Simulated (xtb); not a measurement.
**GFN2-xTB run of C4H4Cl2 (SMILES ClC1(Cl)C=CC1)**

What is the vertical ionisation energy of C4H4Cl2 at GFN2-xTB? 

Program for the calculation: xtb 6.7.1.

10 further runs of the same task are left out: 10 set aside as unsound or not needed.

## Step 1: The molecule

C4H4Cl2 has 10 atoms, charge 0, and is taken as a singlet. As SMILES, `ClC1(Cl)C=CC1`. The shape is that of a GFN2-xTB optimisation.

Bond lengths: Cl1–C2 1.774 Å, C2–Cl3 1.775 Å, C2–C4 1.498 Å, C4–C5 1.331 Å, C2–C6 1.552 Å, C5–C6 1.505 Å, C4–H7 1.072 Å, C5–H8 1.073 Å, C6–H9 1.088 Å, C6–H10 1.088 Å. Some angles: Cl1–C2–Cl3 108.9°, Cl1–C2–C4 115.3°, Cl1–C2–C6 114.8°, Cl3–C2–C4 115.1°, Cl3–C2–C6 114.7°, C4–C2–C6 86.8°, C2–C4–C5 93.3°, C4–C5–C6 95.1°, C2–C6–C5 84.8°, C2–C4–H7 130.6°.

## Step 2: Energy and forces at GFN2-xTB

mol.xyz

```xyz
10
start
Cl    -2.36588000    -0.18088000     0.27287000
C     -0.62325000    -0.50026000     0.35578000
Cl    -0.33577000    -1.83548000     1.48869000
C      0.06717000    -0.62874000    -0.96774000
C      0.82493000     0.44667000    -0.76389000
C      0.25752000     0.75457000     0.59604000
H     -0.05288000    -1.35125000    -1.75084000
H      1.58064000     0.94732000    -1.33805000
H      0.94925000     0.66325000     1.43086000
H     -0.30173000     1.68480000     0.67629000
```

Run with:

```
$ xtb --grad --gfn 2 -c 0 -- mol.xyz | tee mol.out
```

The program printed:

```text
* xtb version 6.7.1
[...]
          :  # basis functions                  40          :
[...]
          :  # electrons                        34          :
[...]
          :  Hamiltonian                  GFN2-xTB          :
[...]
          :  net charge                          0          :
          :  unpaired electrons                  0          :
[...]
   *** convergence criteria satisfied after 12 iterations ***
[...]
         ::                     SUMMARY                     ::
         :::::::::::::::::::::::::::::::::::::::::::::::::::::
         :: total energy             -19.648876201685 Eh    ::
         :: gradient norm              0.000562904582 Eh/a0 ::
         :: HOMO-LUMO gap              4.531472180656 eV    ::
         ::.................................................::
         :: SCC energy               -19.822595819417 Eh    ::
         :: -> isotropic ES            0.010682940342 Eh    ::
         :: -> anisotropic ES         -0.001396202218 Eh    ::
         :: -> anisotropic XC          0.008400576022 Eh    ::
         :: -> dispersion             -0.007972898681 Eh    ::
         :: repulsion energy           0.173719617732 Eh    ::
         :: add. restraining           0.000000000000 Eh    ::
         :: total charge               0.000000000000 e     ::
         :::::::::::::::::::::::::::::::::::::::::::::::::::::
[...]
        17        2.0000           -0.4229463             -11.5090 (HOMO)
        18                         -0.2564177              -6.9775 (LUMO)
[...]
     #   Z          covCN         q      C6AA      α(0)
     1  17 Cl       1.075    -0.164   104.312    15.625
     2   6 C        4.092     0.180    17.665     5.970
     3  17 Cl       1.076    -0.164   104.323    15.626
     4   6 C        3.219    -0.043    28.327     8.654
     5   6 C        3.250    -0.019    27.425     8.478
     6   6 C        4.121    -0.070    21.741     6.623
     7   1 H        0.926     0.067     2.121     2.277
     8   1 H        0.926     0.065     2.143     2.289
     9   1 H        0.925     0.074     2.039     2.233
    10   1 H        0.925     0.074     2.039     2.233
[...]
     #   Z sym  total        # sym  WBO       # sym  WBO       # sym  WBO
 ---------------------------------------------------------------------------
     1  17 Cl   1.056 --     2 C    0.938
     2   6 C    3.897 --     4 C    1.011     6 C    0.972     1 Cl   0.938
                             3 Cl   0.937
     3  17 Cl   1.056 --     2 C    0.937
     4   6 C    3.971 --     5 C    1.896     2 C    1.011     7 H    0.967
     5   6 C    3.975 --     4 C    1.896     6 C    1.018     8 H    0.966
     6   6 C    3.982 --     5 C    1.018     2 C    0.972     9 H    0.963
                            10 H    0.963
     7   1 H    0.996 --     4 C    0.967
     8   1 H    0.996 --     5 C    0.966
     9   1 H    0.994 --     6 C    0.963
    10   1 H    0.994 --     6 C    0.963
 ---------------------------------------------------------------------------
[...]
molecular dipole:
                 x           y           z       tot (Debye)
 q only:        0.834       0.667      -0.487
   full:        0.693       0.551      -0.408       2.479
molecular quadrupole (traceless):
[...]
          | TOTAL ENERGY              -19.648876201685 Eh   |
          | GRADIENT NORM               0.000562904582 Eh/α |
          | HOMO-LUMO GAP               4.531472180656 eV   |
           -------------------------------------------------
[...]
```

Standard error:

```text
normal termination of xtb
```

Run time: 0.029 s. Hardware: 1 thread of Intel Xeon 6975P-C (Granite Rapids), shared host.

## Step 3: The doublet cation at the same level

start.xyz

```xyz
10

Cl    -2.36588    -0.18088     0.27287
C     -0.62325    -0.50026     0.35578
Cl    -0.33577    -1.83548     1.48869
C      0.06717    -0.62874    -0.96774
C      0.82493     0.44667    -0.76389
C      0.25752     0.75457     0.59604
H     -0.05288    -1.35125    -1.75084
H      1.58064     0.94732    -1.33805
H      0.94925     0.66325     1.43086
H     -0.30173     1.68480     0.67629
```

Run with:

```
$ xtb --gfn 2 -c 1 -u 1 --grad --parallel 1 -- start.xyz > run.log
```

The program printed (excerpt; [...] marks lines left out):

```text
* xtb version 6.7.1
[...]
          :  # basis functions                  40          :
[...]
          :  # electrons                        33          :
[...]
          :  Hamiltonian                  GFN2-xTB          :
[...]
          :  net charge                          1          :
          :  unpaired electrons                  1          :
[...]
   *** convergence criteria satisfied after 19 iterations ***
[...]
         ::                     SUMMARY                     ::
         :::::::::::::::::::::::::::::::::::::::::::::::::::::
         :: total energy             -19.121883176301 Eh    ::
         :: gradient norm              0.037580542919 Eh/a0 ::
         :: HOMO-LUMO gap              4.734872418781 eV    ::
         ::.................................................::
         :: SCC energy               -19.295602794033 Eh    ::
         :: -> isotropic ES            0.105229725860 Eh    ::
         :: -> anisotropic ES         -0.014708650286 Eh    ::
         :: -> anisotropic XC          0.006336342885 Eh    ::
         :: -> dispersion             -0.007161923147 Eh    ::
         :: repulsion energy           0.173719617732 Eh    ::
         :: add. restraining           0.000000000000 Eh    ::
         :: total charge               1.000000000000 e     ::
         :::::::::::::::::::::::::::::::::::::::::::::::::::::
[...]
        17        1.2661           -0.6319838             -17.1972 (HOMO)
        18                         -0.4579804             -12.4623 (LUMO)
[...]
molecular dipole:
                 x           y           z       tot (Debye)
 q only:       -0.232      -0.161       0.167
   full:       -0.710      -0.532       0.461       2.541
molecular quadrupole (traceless):
[...]
          | TOTAL ENERGY              -19.121883176301 Eh   |
          | GRADIENT NORM               0.037580542919 Eh/α |
          | HOMO-LUMO GAP               4.734872418781 eV   |
           -------------------------------------------------
[...]
```

Standard error:

```text
normal termination of xtb
```

Wall time 0.029 s (1 thread of Intel Xeon 6975P-C (Granite Rapids), shared host).

## Step 4: Summary of results

At GFN2-xTB:

```
                                          quantity          value
                     singlet C4H4Cl2: total energy   -19.64888 Eh
                    singlet C4H4Cl2: dipole moment         2.48 D
                      singlet C4H4Cl2: HOMO energy      -11.51 eV
                      singlet C4H4Cl2: LUMO energy       -6.98 eV
                    singlet C4H4Cl2: HOMO–LUMO gap        4.53 eV
                singlet C4H4Cl2: dispersion energy  -20.93 kJ/mol
         singlet C4H4Cl2: largest force on an atom     0.020 eV/Å
   singlet C4H4Cl2: mean polarisability (D4 model)     70.0 bohr³
                      doublet cation: total energy   -19.12188 Eh
       doublet cation: HOMO energy (partly filled)      -17.20 eV
                       doublet cation: LUMO energy      -12.46 eV
                 doublet cation: dispersion energy  -18.80 kJ/mol
          doublet cation: largest force on an atom     1.514 eV/Å
    doublet cation: mean polarisability (D4 model)     66.6 bohr³
vertical ionisation energy (to the doublet cation)      14.340 eV
```

The vertical ionisation energy comes to 14.34 eV (1384 kJ/mol). xTB total energies overstate such differences by several eV unless an empirical shift is taken off; none is applied here. Mulliken charges (doublet cation) run from -0.08 on C6 to +0.16 on H10.
